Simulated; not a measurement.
Atom: nitrogen atom, N (charge 0, quartet).

Basis-set convergence of Hartree-Fock and CCSD(T) correlation energies (hartree) with the program. Cores are frozen in the correlated levels unless marked. Open shells are spin-unrestricted. Spin-orbit coupling is left out. Non-relativistic.

| basis | functions | E(HF) | E(corr, CCSD(T)) |
|---|---|---|---|
| cc-pVDZ | 14 | -54.39111 | -0.08739 |
| cc-pVTZ | 30 | -54.40069 | -0.11402 |
| cc-pVQZ | 55 | -54.40372 | -0.12111 |
| cc-pV5Z | 91 | -54.40444 | -0.12350 |

Extrapolating the two largest sets (X = 4 and 5) as X^-3: E(corr) = (125·(-0.12350) - 64·(-0.12111))/61 = -0.1260 Eh, an estimate of the basis-set limit. The largest set recovers 98.0 % of it, the smallest 69.4 %.
